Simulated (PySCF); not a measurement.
# Si3H8 (SMILES [SiH3][SiH2][SiH3]): levels of theory compared

Wanted: a comparison of 6 runs (HF/STO-3G, HF/3-21G, HF/def2-SVP, B3LYP/6-31G*, TPSS/6-311+G**, B3LYP/def2-TZVP) of Si3H8. The job is set up through a Python script.

The calculation is run with PySCF 2.14.0.

## (1) The system as given

The species is Si3H8 (11 atoms), meant as a singlet with charge 0. SMILES: `[SiH3][SiH2][SiH3]`. The shape is that of a PBE0-D4/def2-TZVP optimisation.

Bond lengths: Si1–Si2 2.338 Å, Si2–Si3 2.338 Å, Si1–H4 1.488 Å, Si1–H5 1.488 Å, Si1–H6 1.488 Å, Si2–H7 1.490 Å, Si2–H8 1.490 Å, Si3–H9 1.488 Å, Si3–H10 1.488 Å, Si3–H11 1.488 Å. Some angles: Si1–Si2–Si3 110.4°, Si1–Si2–H7 109.6°, Si1–Si2–H8 109.6°, Si3–Si2–H7 109.6°, Si3–Si2–H8 109.6°, Si2–Si1–H4 111.2°, Si2–Si1–H5 109.8°, Si2–Si1–H6 109.8°, Si2–Si3–H9 109.8°, Si2–Si3–H10 109.8°.

## (2) Energy and forces at HF/STO-3G (run 1)

Contents of job.py:

```python
import pyscf.grad
from pyscf import gto

mol = gto.M(
    atom=[
    ('Si', (-1.292570, 1.366730, -0.525270)),
    ('Si', (-0.462570, -0.807300, -0.296320)),
    ('Si', (1.631930, -0.774400, 0.742750)),
    ('H', (-2.625850, 1.367720, -1.185120)),
    ('H', (-0.354030, 2.180440, -1.344070)),
    ('H', (-1.422540, 2.000090, 0.814640)),
    ('H', (-0.343400, -1.440160, -1.640160)),
    ('H', (-1.410380, -1.620800, 0.516390)),
    ('H', (1.515950, -0.154940, 2.090430)),
    ('H', (2.583820, 0.031780, -0.068050)),
    ('H', (2.179610, -2.149160, 0.894770)),
],
    verbose=3,
    max_memory=1860,
    spin=0,
    basis='sto-3g',
)

mf = mol.RHF()
mf.conv_tol = 1e-10
mf.kernel()
if not mf.converged:
    mf = mf.newton().run(mf.mo_coeff, mf.mo_occ)

e_tot = mf.e_tot
print('E = %.10f Eh' % e_tot)
grad = mf.Gradients().kernel()
mf.analyze()
```

On the command line:

```
OMP_NUM_THREADS=1 python job.py
```

The program printed:

```text
converged SCF energy = -861.477915179589
E = -861.4779151796 Eh
--------------- RHF gradients ---------------
         x                y                z
0 Si    -0.0003069020     0.0025682822     0.0000656108
1 Si    -0.0010601442    -0.0018482577    -0.0006681509
2 Si     0.0021960903     0.0007300891     0.0011433316
3 H    -0.0295694464    -0.0016314404    -0.0147724322
4 H     0.0221155955     0.0165334055    -0.0184700311
5 H    -0.0022382105     0.0124255815     0.0307242107
6 H     0.0037861601    -0.0128809494    -0.0305031982
7 H    -0.0209491785    -0.0170766076     0.0195017548
8 H    -0.0045617488     0.0140436990     0.0297596874
9 H     0.0197755272     0.0183002724    -0.0194326808
10 H     0.0108122571    -0.0311640745     0.0026518979
----------------------------------------------
**** MO energy ****
MO #1   energy= -67.9495060140001  occ= 2
MO #2   energy= -67.9495038320701  occ= 2
MO #3   energy= -67.9334973323253  occ= 2
MO #4   energy= -5.93776042279051  occ= 2
MO #5   energy= -5.93768935869735  occ= 2
MO #6   energy= -5.92629610176641  occ= 2
MO #7   energy= -3.96322509282824  occ= 2
MO #8   energy= -3.96318047864027  occ= 2
MO #9   energy= -3.96256808515413  occ= 2
MO #10  energy= -3.96247077209151  occ= 2
MO #11  energy= -3.96227880222514  occ= 2
MO #12  energy= -3.96224620026374  occ= 2
MO #13  energy= -3.95132378116367  occ= 2
MO #14  energy= -3.95077867697291  occ= 2
MO #15  energy= -3.95026194493845  occ= 2
MO #16  energy= -0.720749202284296 occ= 2
MO #17  energy= -0.666714047142247 occ= 2
MO #18  energy= -0.60043244491287  occ= 2
MO #19  energy= -0.439614963820422 occ= 2
MO #20  energy= -0.424556001412264 occ= 2
MO #21  energy= -0.415038240851574 occ= 2
MO #22  energy= -0.414644725893502 occ= 2
MO #23  energy= -0.394557853886985 occ= 2
MO #24  energy= -0.340286878633808 occ= 2
MO #25  energy= -0.294684617697287 occ= 2
MO #26  energy= 0.376506733410315  occ= 0
MO #27  energy= 0.433827107013862  occ= 0
MO #28  energy= 0.46672128773643   occ= 0
MO #29  energy= 0.490092489679279  occ= 0
MO #30  energy= 0.542910179421063  occ= 0
MO #31  energy= 0.544580036266487  occ= 0
MO #32  energy= 0.546896849220978  occ= 0
MO #33  energy= 0.579039517883424  occ= 0
MO #34  energy= 0.612734980689918  occ= 0
MO #35  energy= 0.645354238505583  occ= 0
 ** Mulliken atomic charges  **
charge of    0Si =      0.41891
charge of    1Si =      0.29241
charge of    2Si =      0.41891
charge of    3H =     -0.14000
charge of    4H =     -0.14218
charge of    5H =     -0.14218
charge of    6H =     -0.14077
charge of    7H =     -0.14076
charge of    8H =     -0.14217
charge of    9H =     -0.14218
charge of   10H =     -0.14000
Dipole moment(X, Y, Z, Debye): -0.06940, -0.12095, -0.04419
```

It took 2.8 s on 1 thread of Arm Neoverse N1, shared host; peak memory 0.12 GiB.

## (3) Energy and forces at HF/3-21G (run 2)

Contents of run.py:

```python
# [SiH3][SiH2][SiH3]
import pyscf.grad
from pyscf import gto

system = gto.Mole()
system.atom = '''
Si      -1.292570       1.366730      -0.525270
Si      -0.462570      -0.807300      -0.296320
Si       1.631930      -0.774400       0.742750
H       -2.625850       1.367720      -1.185120
H       -0.354030       2.180440      -1.344070
H       -1.422540       2.000090       0.814640
H       -0.343400      -1.440160      -1.640160
H       -1.410380      -1.620800       0.516390
H        1.515950      -0.154940       2.090430
H        2.583820       0.031780      -0.068050
H        2.179610      -2.149160       0.894770
'''
system.basis = '3-21g'
system.verbose = 4
system.charge = 0
system.max_memory = 1860
system.spin = 0
system.build()

mf = system.RHF()
mf.conv_tol = 1e-10
mf.kernel()
if not mf.converged:
    mf = mf.newton().run(mf.mo_coeff, mf.mo_occ)

energy = mf.e_tot
print('E = %.10f Eh' % energy)
grad = mf.Gradients().kernel()
mf.analyze()
```

On the command line:

```
OMP_NUM_THREADS=1 python run.py
```

The program printed:

```text
PySCF version 2.14.0

[... 75 lines left out ...]
Total Energy =                        -866.798793582166127
[... 7 lines left out ...]
MO #1   energy= -68.2898644927348  occ= 2
[... 5 lines left out ...]
MO #7   energy= -4.20189452627365  occ= 2
[... 5 lines left out ...]
MO #13  energy= -4.19784791668395  occ= 2
[... 5 lines left out ...]
MO #19  energy= -0.51328011436897  occ= 2
[... 5 lines left out ...]
MO #25  energy= -0.386797129369777 occ= 2
[... 5 lines left out ...]
MO #31  energy= 0.238115263988483  occ= 0
[... 5 lines left out ...]
MO #37  energy= 0.44483897610214   occ= 0
[... 5 lines left out ...]
MO #43  energy= 0.525796321792036  occ= 0
[... 5 lines left out ...]
MO #49  energy= 1.33399931996236   occ= 0
[... 5 lines left out ...]
MO #55  energy= 1.40734924203668   occ= 0
[... 30 lines left out ...]
pop of  2 Si 3s           1.07417
pop of  2 Si 4s           0.00223
pop of  2 Si 2px          1.99982
pop of  2 Si 2py          1.99982
pop of  2 Si 2pz          1.99984
pop of  2 Si 3px          0.90085
pop of  2 Si 3py          0.86021
pop of  2 Si 3pz          0.86612
pop of  2 Si 4px          0.00940
pop of  2 Si 4py          0.01012
pop of  2 Si 4pz          0.01004
pop of  3 H 1s            1.08251
pop of  3 H 2s            0.00124
pop of  4 H 1s            1.08588
pop of  4 H 2s            0.00143
pop of  5 H 1s            1.08589
pop of  5 H 2s            0.00143
pop of  6 H 1s            1.07317
pop of  6 H 2s            0.00155
pop of  7 H 1s            1.07316
pop of  7 H 2s            0.00155
pop of  8 H 1s            1.08587
pop of  8 H 2s            0.00143
pop of  9 H 1s            1.08590
pop of  9 H 2s            0.00143
pop of  10 H 1s           1.08251
pop of  10 H 2s           0.00124
 ** Mulliken atomic charges  **
charge of    0Si =      0.26759
charge of    1Si =      0.13099
charge of    2Si =      0.26759
charge of    3H =     -0.08375
charge of    4H =     -0.08731
charge of    5H =     -0.08732
charge of    6H =     -0.07472
charge of    7H =     -0.07471
charge of    8H =     -0.08730
charge of    9H =     -0.08733
charge of   10H =     -0.08375
Dipole moment(X, Y, Z, Debye): -0.02484, -0.04324, -0.01574
```

It took 3 s on 1 thread of Arm Neoverse N1, shared host; peak memory 0.13 GiB.

## (4) Energy and forces at HF/def2-SVP (run 3)

Contents of run.py:

```python
from pyscf import gto, scf

mol = gto.M(
    atom=[
    ('Si', (-1.292570, 1.366730, -0.525270)),
    ('Si', (-0.462570, -0.807300, -0.296320)),
    ('Si', (1.631930, -0.774400, 0.742750)),
    ('H', (-2.625850, 1.367720, -1.185120)),
    ('H', (-0.354030, 2.180440, -1.344070)),
    ('H', (-1.422540, 2.000090, 0.814640)),
    ('H', (-0.343400, -1.440160, -1.640160)),
    ('H', (-1.410380, -1.620800, 0.516390)),
    ('H', (1.515950, -0.154940, 2.090430)),
    ('H', (2.583820, 0.031780, -0.068050)),
    ('H', (2.179610, -2.149160, 0.894770)),
],
    max_memory=1860,
    basis='def2-svp',
    verbose=4,
    charge=0,
)

calc0 = scf.RHF(mol)
calc0.conv_tol = 1e-10
calc0.kernel()
if not calc0.converged:
    calc0 = calc0.newton().run(calc0.mo_coeff, calc0.mo_occ)

energy = calc0.e_tot
print('E = %.10f Eh' % energy)
grad = calc0.nuc_grad_method().kernel()
dip = calc0.dip_moment()
pop, q = calc0.mulliken_pop()
```

On the command line:

```
OMP_NUM_THREADS=1 python run.py
```

The program printed:

```text
PySCF version 2.14.0

[... 63 lines left out ...]
converged SCF energy = -871.164708352575
[... 12 lines left out ...]
Dipole moment(X, Y, Z, Debye): -0.04947, -0.08628, -0.03161
[... 67 lines left out ...]
pop of  5 H 2px           0.00067
pop of  5 H 2py           0.00261
pop of  5 H 2pz           0.00795
pop of  6 H 1s            0.73166
pop of  6 H 2s            0.36258
pop of  6 H 2px           0.00088
pop of  6 H 2py           0.00255
pop of  6 H 2pz           0.00812
pop of  7 H 1s            0.73166
pop of  7 H 2s            0.36258
pop of  7 H 2px           0.00461
pop of  7 H 2py           0.00365
pop of  7 H 2pz           0.00329
pop of  8 H 1s            0.73805
pop of  8 H 2s            0.37639
pop of  8 H 2px           0.00085
pop of  8 H 2py           0.00215
pop of  8 H 2pz           0.00823
pop of  9 H 1s            0.73806
pop of  9 H 2s            0.37641
pop of  9 H 2px           0.00470
pop of  9 H 2py           0.00325
pop of  9 H 2pz           0.00329
pop of  10 H 1s           0.73727
pop of  10 H 2s           0.37058
pop of  10 H 2px          0.00217
pop of  10 H 2py          0.00840
pop of  10 H 2pz          0.00076
 ** Mulliken atomic charges  **
charge of    0Si =      0.40746
charge of    1Si =      0.13778
charge of    2Si =      0.40746
charge of    3H =     -0.11917
charge of    4H =     -0.12569
charge of    5H =     -0.12570
charge of    6H =     -0.10580
charge of    7H =     -0.10579
charge of    8H =     -0.12568
charge of    9H =     -0.12571
charge of   10H =     -0.11917
```

Wall time 9.6 s (1 thread of Arm Neoverse N1, shared host); peak memory 0.19 GiB.

Runs 4 to 5 aren't shown in full; the table further down has their settings and results.

## (5) Energy and gradient at B3LYP/def2-TZVP (run 6)

Contents of run.py:

```python
# [SiH3][SiH2][SiH3]
import pyscf.grad
from pyscf import gto, dft

mol = gto.M(
    atom=[
    ('Si', (-1.292570, 1.366730, -0.525270)),
    ('Si', (-0.462570, -0.807300, -0.296320)),
    ('Si', (1.631930, -0.774400, 0.742750)),
    ('H', (-2.625850, 1.367720, -1.185120)),
    ('H', (-0.354030, 2.180440, -1.344070)),
    ('H', (-1.422540, 2.000090, 0.814640)),
    ('H', (-0.343400, -1.440160, -1.640160)),
    ('H', (-1.410380, -1.620800, 0.516390)),
    ('H', (1.515950, -0.154940, 2.090430)),
    ('H', (2.583820, 0.031780, -0.068050)),
    ('H', (2.179610, -2.149160, 0.894770)),
],
    basis='def2-tzvp',
    verbose=3,
    max_memory=1860,
    charge=0,
)

ks = dft.RKS(mol)
ks.xc = 'b3lyp'
ks.conv_tol = 1e-10
ks.grids.level = 5
ks.kernel()
if not ks.converged:
    ks = ks.newton().run(ks.mo_coeff, ks.mo_occ)

etot = ks.e_tot
print('E(%s) = %.9f' % ('B3LYP', etot))
grad = ks.Gradients().kernel()
dip = ks.dip_moment()
pop, q = ks.mulliken_pop()
```

On the command line:

```
OMP_NUM_THREADS=1 python run.py
```

The program printed:

```text
converged SCF energy = -873.369904556993
[... 9 lines left out ...]
Dipole moment(X, Y, Z, Debye): -0.05022, -0.08760, -0.03210
[... 132 lines left out ...]
pop of  6 H 3s            0.24968
pop of  6 H 2px           0.00129
pop of  6 H 2py           0.00234
pop of  6 H 2pz           0.00586
pop of  7 H 1s            0.24865
pop of  7 H 2s            0.53292
pop of  7 H 3s            0.24968
pop of  7 H 2px           0.00370
pop of  7 H 2py           0.00305
pop of  7 H 2pz           0.00273
pop of  8 H 1s            0.25016
pop of  8 H 2s            0.53731
pop of  8 H 3s            0.24608
pop of  8 H 2px           0.00122
pop of  8 H 2py           0.00196
pop of  8 H 2pz           0.00601
pop of  9 H 1s            0.25016
pop of  9 H 2s            0.53731
pop of  9 H 3s            0.24608
pop of  9 H 2px           0.00373
pop of  9 H 2py           0.00269
pop of  9 H 2pz           0.00276
pop of  10 H 1s           0.24987
pop of  10 H 2s           0.53831
pop of  10 H 3s           0.24447
pop of  10 H 2px          0.00204
pop of  10 H 2py          0.00615
pop of  10 H 2pz          0.00103
 ** Mulliken atomic charges  **
charge of    0Si =      0.12404
charge of    1Si =      0.08811
charge of    2Si =      0.12404
charge of    3H =     -0.04188
charge of    4H =     -0.04274
charge of    5H =     -0.04275
charge of    6H =     -0.04073
charge of    7H =     -0.04073
charge of    8H =     -0.04275
charge of    9H =     -0.04275
charge of   10H =     -0.04188
```

Run time: 2.2 min. Hardware: 1 thread of Arm Neoverse N1, shared host; peak memory 1.9 GiB.

## (6) All runs side by side

| run | level | Cartesian functions | integration grid | energy (Eh) | dipole moment (D) | HOMO energy (eV) | LUMO energy (eV) | wall time |
| --- | --- | --- | --- | --- | --- | --- | --- | --- |
| 1 | HF/STO-3G | no | – | -861.477915 | 0.15 | -8.02 | 10.25 | 2.8 s |
| 2 | HF/3-21G | no | – | -866.798794 | 0.05 | -10.53 | 3.30 | 3 s |
| 3 | HF/def2-SVP | no | – | -871.164708 | 0.10 | -10.59 | 3.24 | 9.6 s |
| 4 | B3LYP/6-31G* (Cartesian functions) | yes | 5 | -873.282756 | 0.09 | -7.74 | 0.02 | 41 s |
| 5 | TPSS/6-311+G** | no | 5 | -873.379661 | 0.09 | -7.15 | -0.76 | 2.9 min |
| 6 | B3LYP/def2-TZVP | no | 5 | -873.369905 | 0.11 | -7.83 | -0.38 | 2.2 min |

## (7) Outcome

```
                       quantity          value
            run 6: total energy  -873.36990 Eh
           run 6: dipole moment         0.11 D
             run 6: HOMO energy       -7.83 eV
             run 6: LUMO energy       -0.38 eV
           run 6: HOMO–LUMO gap        7.45 eV
run 6: largest force on an atom     0.176 eV/Å
```

**Reading.** The dipole moment (its size) runs from 0.05 D (HF/3-21G) to 0.15 D (HF/STO-3G). The HOMO–LUMO gap runs from 6.39 eV (TPSS/6-311+G**) to 18.26 eV (HF/STO-3G). The two ends differ in method and basis. Totals of different functionals can't be ranked against each other. In run 1 the basis is minimal, so the values are rough. All runs together took 6 min, the longest 2.9 min.
